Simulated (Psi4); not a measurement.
# PBE/6-31G(d) (spherical functions) run of C6H12 (cyclohexane)

What is the vertical ionisation energy of C6H12 (cyclohexane) at PBE/6-31G* (spherical functions)? 

The results are computed with Psi4 1.11.

1 further run of the same task is left out (it didn't finish). Runs told in other sessions of the task aren't counted.

### Step 1. The system as given

C6H12 has 18 atoms, charge 0, and is taken as a singlet. SMILES: `C1CCCCC1`. Geometry: relaxed at PBE0-D4/def2-TZVP. This is one conformer, not always the lowest.

Some bond lengths: C1–C2 1.523 Å, C2–C3 1.523 Å, C3–C4 1.523 Å, C4–C5 1.523 Å, C1–C6 1.523 Å, C5–C6 1.523 Å, C1–H7 1.098 Å, C1–H8 1.094 Å, C2–H9 1.094 Å, C2–H10 1.098 Å, C3–H11 1.098 Å, C3–H12 1.094 Å, C4–H13 1.094 Å, C4–H14 1.098 Å, C5–H15 1.094 Å, C5–H16 1.098 Å. Some angles: C1–C2–C3 111.4°, C2–C1–C6 111.3°, C2–C3–C4 111.4°, C3–C4–C5 111.3°, C4–C5–C6 111.4°, C1–C6–C5 111.4°, C1–C2–H9 110.3°, C1–C2–H10 109.1°, C3–C2–H9 110.3°, C3–C2–H10 109.1°.

### Step 2. Energy and forces at PBE/6-31G(d) (spherical functions)

Input file job.py:

```python
import psi4

psi4.set_memory('2200 MB')
psi4.set_num_threads(1)
psi4.set_output_file('output.dat', False)

m = psi4.geometry("""
0 1
C
C 1 1.522984
C 2 1.522974 1 111.3531
C 3 1.522986 2 111.3529 1 -55.07472
C 4 1.522984 3 111.34774 2 55.07173
C 5 1.522974 4 111.3531 3 -55.07183
H 1 1.097596 2 109.0952 3 -65.39161
H 1 1.094251 7 106.47732 6 -119.08179
H 2 1.094242 3 110.34655 4 -177.97446
H 2 1.097603 9 106.48215 3 118.25908
H 3 1.097604 2 109.08868 9 -57.52447
H 3 1.094241 11 106.48272 4 119.08312
H 4 1.094251 5 110.3443 6 -177.96199
H 4 1.097596 13 106.47732 5 118.26297
H 5 1.094242 6 110.34655 1 177.97446
H 5 1.097603 15 106.48215 6 -118.25908
H 6 1.097604 5 109.08868 15 57.52447
H 6 1.094241 17 106.48272 1 -119.08312
units angstrom
symmetry c1
no_reorient
no_com
""")

options = {'reference': 'rks', 'puream': True, 'e_convergence': 1e-09, 'd_convergence': 1e-08, 'scf_type': 'pk', 'dft_radial_points': 99, 'dft_spherical_points': 590}
psi4.set_options(options)

energy_value, wavefunction = psi4.gradient('pbe/6-31G*', return_wfn=True)
print('gradient / Eh bohr^-1')
print(energy_value.np.round(6))
print(f'energy = {wavefunction.energy():.10f} Eh')
```

The run is started by

```bash
$ python job.py
```

output.dat:

```text
[...]
  Running in c1 symmetry.
[...]
  Nuclear repulsion =  256.997833298386126
[...]
  Multiplicity = 1
[...]
  Nalpha       = 24
  Nbeta        = 24
[...]
    Number of basis functions: 108
[...]
   @RKS iter   1:  -234.83144139341289    1.95955e-01   1.03280e-02 ADIIS/DIIS
[...]
   @RKS iter  10:  -235.52818130876784   -4.80327e-12   1.57353e-09 DIIS
[...]
    Orbital Energies [Eh]
    ---------------------
    Doubly Occupied:
       1A     -9.873289     2A     -9.873289     3A     -9.873262
       4A     -9.873259     5A     -9.873258     6A     -9.873179
       7A     -0.748596     8A     -0.662233     9A     -0.662229
      10A     -0.535907    11A     -0.535901    12A     -0.485203
      13A     -0.423613    14A     -0.383408    15A     -0.379939
      16A     -0.379927    17A     -0.324702    18A     -0.324702
      19A     -0.321399    20A     -0.288337    21A     -0.288323
      22A     -0.264533    23A     -0.248745    24A     -0.248742
[...]
  @RKS Final Energy:  -235.52818130876784
   => Energetics <=
    Nuclear Repulsion Energy =            256.9978332983861264
    One-Electron Energy =                -825.2426452947332791
    Two-Electron Energy =                 369.5288718160309713
    DFT Exchange-Correlation Energy =     -36.8122411284516460
    Empirical Dispersion Energy =           0.0000000000000000
    VV10 Nonlocal Energy =                  0.0000000000000000
    Total Energy =                       -235.5281813087678415
[...]
 Multipole Moments:
 ------------------------------------------------------------------------------------
     Multipole            Electronic (a.u.)      Nuclear  (a.u.)        Total (a.u.)
 ------------------------------------------------------------------------------------
 L = 1.  Multiply by 2.5417464519 to convert [e a0] to [Debye]
 Dipole X            :         -0.0000003            0.0000003            0.0000000
 Dipole Y            :          0.0000001           -0.0000001            0.0000000
 Dipole Z            :          0.0000002           -0.0000002           -0.0000000
 Magnitude           :                                                    0.0000000
[...]
  -Total Gradient:
     Atom            X                  Y                   Z
    ------   -----------------  -----------------  -----------------
       1       -0.000135905845    -0.001204580208     0.000547677484
       2       -0.000895223331    -0.000803609428    -0.000543608475
       3       -0.000141534453     0.000080833440    -0.001307489991
       4        0.000135868397     0.001204593851    -0.000547680567
       5        0.000895190042     0.000803609712     0.000543594980
       6        0.000141600045    -0.000080835972     0.001307501353
       7       -0.006318140298     0.002700751895     0.002480725114
       8       -0.000043293772    -0.007070140165     0.002788585317
       9       -0.005773014637    -0.004087680561    -0.002790158214
      10        0.005820608646    -0.003640461929    -0.002487997126
      11       -0.006318935252     0.003291685920     0.001596843934
      12       -0.000046619320     0.000023864853    -0.007604326863
[...]
```

The script printed:

```text
gradient / Eh bohr^-1
[[-1.360e-04 -1.205e-03  5.480e-04]
 [-8.950e-04 -8.040e-04 -5.440e-04]
 [-1.420e-04  8.100e-05 -1.307e-03]
 [ 1.360e-04  1.205e-03 -5.480e-04]
 [ 8.950e-04  8.040e-04  5.440e-04]
 [ 1.420e-04 -8.100e-05  1.308e-03]
 [-6.318e-03  2.701e-03  2.481e-03]
 [-4.300e-05 -7.070e-03  2.789e-03]
 [-5.773e-03 -4.088e-03 -2.790e-03]
 [ 5.821e-03 -3.640e-03 -2.488e-03]
 [-6.319e-03  3.292e-03  1.597e-03]
 [-4.700e-05  2.400e-05 -7.604e-03]
 [ 4.300e-05  7.070e-03 -2.789e-03]
 [ 6.318e-03 -2.701e-03 -2.481e-03]
 [ 5.773e-03  4.088e-03  2.790e-03]
 [-5.821e-03  3.640e-03  2.488e-03]
 [ 6.319e-03 -3.292e-03 -1.597e-03]
 [ 4.700e-05 -2.400e-05  7.604e-03]]
energy = -235.5281813088 Eh
```

Wall time 90 s (1 thread of Intel Xeon Platinum 8259CL at 2.50GHz (Skylake/Cascade Lake), shared host); peak memory 1.1 GiB.

### Step 3. The doublet cation at the same level

Input file input.inp:

```
memory 2200 MB

molecule {
  1 2
  C     -0.674400     1.121620    -0.670170
  C      0.748090     1.257610    -0.143380
  C      1.462600    -0.087190    -0.122410
  C      0.674400    -1.121620     0.670170
  C     -0.748090    -1.257610     0.143380
  C     -1.462600     0.087190     0.122410
  H     -0.639430     0.816280    -1.723860
  H     -1.183830     2.089710    -0.644310
  H      1.309880     1.977570    -0.746220
  H      0.716030     1.662980     0.876120
  H      1.587310    -0.443510    -1.153050
  H      2.469350     0.023290     0.291850
  H      1.183830    -2.089710     0.644310
  H      0.639430    -0.816280     1.723860
  H     -1.309880    -1.977570     0.746220
  H     -0.716030    -1.662980    -0.876120
  H     -1.587310     0.443510     1.153050
  H     -2.469350    -0.023290    -0.291850
  symmetry c1
  no_reorient
  no_com
}

set {
  basis                6-31G*
  reference            uks
  puream               true
  e_convergence        1e-09
  d_convergence        1e-08
  scf_type             pk
  dft_radial_points    99
  dft_spherical_points 590
  maxiter              100
}

energy_value, wavefunction = gradient('pbe', return_wfn=True)
```

The run is started by

```bash
$ psi4 -i input.inp -o input.out -n 1
```

input.out (excerpt; [...] marks lines left out):

```text
[...]
  Running in c1 symmetry.
[...]
  Nuclear repulsion =  256.997799272149564
[...]
  Multiplicity = 2
[...]
  Nalpha       = 24
  Nbeta        = 23
[...]
    Number of basis functions: 108
[...]
   @UKS iter   1:  -234.66964818181583    3.57747e-01   8.76217e-03 ADIIS/DIIS
[...]
   @UKS iter  27:  -235.17303965885390   -1.59162e-12   2.60948e-09 DIIS
[...]
   @S^2 Observed:                7.509041343E-01
[...]
  @UKS Final Energy:  -235.17303965885390
   => Energetics <=
    Nuclear Repulsion Energy =            256.9977992721495639
    One-Electron Energy =                -814.7633829731603328
    Two-Electron Energy =                 359.0500589676303207
    DFT Exchange-Correlation Energy =     -36.4575149254734612
    Empirical Dispersion Energy =           0.0000000000000000
    VV10 Nonlocal Energy =                  0.0000000000000000
    Total Energy =                       -235.1730396588538952
  UHF NO Occupations:
  HONO-2 :   22  A 1.9999198
  HONO-1 :   23  A 1.9999166
[...]
 Multipole Moments:
[...]
  -Total Gradient:
     Atom            X                  Y                   Z
    ------   -----------------  -----------------  -----------------
       1       -0.021372118311     0.041608100643     0.005574209772
       2        0.016839476707    -0.030818616104    -0.018045002778
       3       -0.012701109440     0.033011986875     0.017549882801
       4        0.021372098039    -0.041608112230    -0.005574207486
       5       -0.016839483173     0.030818600642     0.018044975889
       6        0.012701097074    -0.033011978467    -0.017549854878
       7       -0.000852073048     0.002807206413     0.005275295877
       8        0.006555088500    -0.014894502346    -0.011096238815
       9       -0.014778190375    -0.001193584320     0.003749761687
      10        0.001880750077    -0.006861043945    -0.004015642277
      11       -0.003840366513     0.005822669746     0.004250493877
      12       -0.009720231381    -0.011774635953    -0.000802131383
[...]
```

Wall time 4.2 min (1 thread of Intel Xeon Platinum 8259CL at 2.50GHz (Skylake/Cascade Lake), shared host); peak memory 1.1 GiB.

### Step 4. Outcome

Level: PBE/6-31G* (spherical functions).

| quantity | value |
| --- | --- |
| singlet C6H12: total energy | -235.52818 Eh |
| singlet C6H12: dipole moment | 0.00 D |
| singlet C6H12: HOMO energy | -6.77 eV |
| singlet C6H12: LUMO energy | 1.80 eV |
| singlet C6H12: HOMO–LUMO gap | 8.57 eV |
| singlet C6H12: largest force on an atom | 0.391 eV/Å |
| doublet cation: total energy | -235.17304 Eh |
| doublet cation: HOMO energy (highest over α and β) | -12.58 eV |
| doublet cation: LUMO energy (lowest over α and β) | -12.55 eV |
| doublet cation: ⟨S²⟩ | 0.751 |
| doublet cation: largest force on an atom | 2.422 eV/Å |
| vertical ionisation energy (to the doublet cation) | 9.664 eV |

In words: The vertical ionisation energy comes to 9.66 eV (223 kcal/mol). The largest force (singlet C6H12) is 0.39 eV/Å: the shape isn't a stationary point for this species at this level. The negative HOMO energy of the first species, 6.77 eV, lies 2.90 eV below that difference.
